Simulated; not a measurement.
Reaction (isomerisation): `CC#CO` → `C#COC`

Program: an electronic-structure code. Geometries: PBE0-D4/def2-TZVP. ΔE: electronic, gas phase. CBS: MP2 limit from def2 TZ/QZ plus the TZ coupled-cluster correction, frozen cores. This one scheme is used for every species. DFT in def2-TZVPP. B3LYP here is the variant with VWN-RPA as its local correlation; programs differ in this. HSE06 is defined as in plane-wave codes. One conformer a species, not always the lowest.

`CC#CO`:

```xyz
8

C    -0.739   -0.016    1.195
C     0.047    0.088   -0.022
C     0.693    0.173   -1.028
O     1.415    0.348   -2.106
H    -1.612   -0.658    1.048
H    -0.153   -0.431    2.019
H    -1.103    0.966    1.506
H     1.452   -0.470   -2.613
```

`C#COC`:

```xyz
8

C    -0.926   -0.113    1.865
C    -0.521    0.362    0.840
O    -0.096    0.899   -0.254
C     0.583    0.000   -1.138
H    -1.291   -0.518    2.776
H     1.464   -0.416   -0.645
H     0.877    0.592   -2.002
H    -0.090   -0.805   -1.442
```

```tsv
level	ΔE (kJ/mol)	difference from CCSD(T)/CBS
LDA (SPW92)	64.7	9.1
PBE-D4	59.8	4.2
revPBE-D4	57.3	1.7
BLYP-D4	50.2	-5.4
r2SCAN-D4	56.9	1.3
B97M-V	56.9	1.3
PBE0-D4	61.8	6.2
B3LYP-D4	53.1	-2.5
r2SCAN0-D4	59.7	4.1
HSE06-D4	61.9	6.3
BHLYP-D4	53.5	-2.1
CAM-B3LYP-D4	53.0	-2.6
ωB97M-V	55.6	0.0
B2PLYP	53.9	-1.7
PBE-QIDH	61.3	5.7
PBE	60.4	4.8
revPBE	59.6	4.0
BLYP	51.6	-4.0
r2SCAN	57.0	1.4
B3LYP	54.0	-1.6
r2SCANh	58.1	2.5
r2SCAN0	59.8	4.2
HSE06	62.4	6.8
BHLYP	54.1	-1.5
CAM-B3LYP	53.4	-2.2
LC-ωPBE	61.7	6.1
HF/def2-SVP	52.7	-2.9
MP2/def2-SVP	59.5	3.9
CCSD/def2-SVP	55.6	0.0
CCSD(T)/def2-SVP	54.8	-0.8
HF/def2-TZVPP	49.0	-6.6
MP2/def2-TZVPP	58.0	2.4
SCS-MP2/def2-TZVPP	53.6	-2.0
CCSD/def2-TZVPP	54.5	-1.1
CCSD(T)/def2-TZVPP	53.7	-1.9
HF/def2-QZVPP	48.6	-7.0
MP2/def2-QZVPP	58.9	3.3
SCS-MP2/def2-QZVPP	54.7	-0.9
MP2/CBS(def2)	59.9	4.3
CCSD/CBS(def2)	56.4	0.8
CCSD(T)/CBS	55.6	0
```

Largest T1 diagnostic among the species: 0.012.

Leaving LDA and LC-ωPBE aside and taking each functional with its dispersion term where it has one, the values spread over 11.8 kJ/mol, from BLYP-D4 to HSE06-D4. LDA lies +4.3 kJ/mol from PBE without D4. In def2-TZVPP, CCSD(T) changes the Hartree–Fock value by +4.7 kJ/mol (the triples alone add −0.8 kJ/mol) and MP2 changes it by +9.0 kJ/mol.

CCSD(T)/CBS has its own doubt, a few kJ/mol and more with outer-core shells, so smaller differences from it don't rank the levels.

Wall times of runs on species here (8 atoms): revPBE-D4/def2-TZVPP single point (2 runs), 1.1 to 2.2 s each on 2 threads; PBE0-D4/def2-TZVPP single point (2 runs), 1.5 to 3.8 s each on 2 threads; r2SCAN0-D4/def2-TZVPP single point (2 runs), 2 to 6 s each on 2 threads; r2SCAN-D4/def2-TZVPP single point (2 runs), 2 to 8 s each on 2 threads; PBE0-D4/def2-TZVP relaxation (2 runs), 12 to 30 s each on 2 threads; CCSD(T)/def2-QZVPP single point, 71 s on one NVIDIA H100 GPU, with 2 threads. The processor was Intel Xeon Platinum 8488C (where recorded). Some hosts and some GPUs were shared with other jobs. The program was a development build.
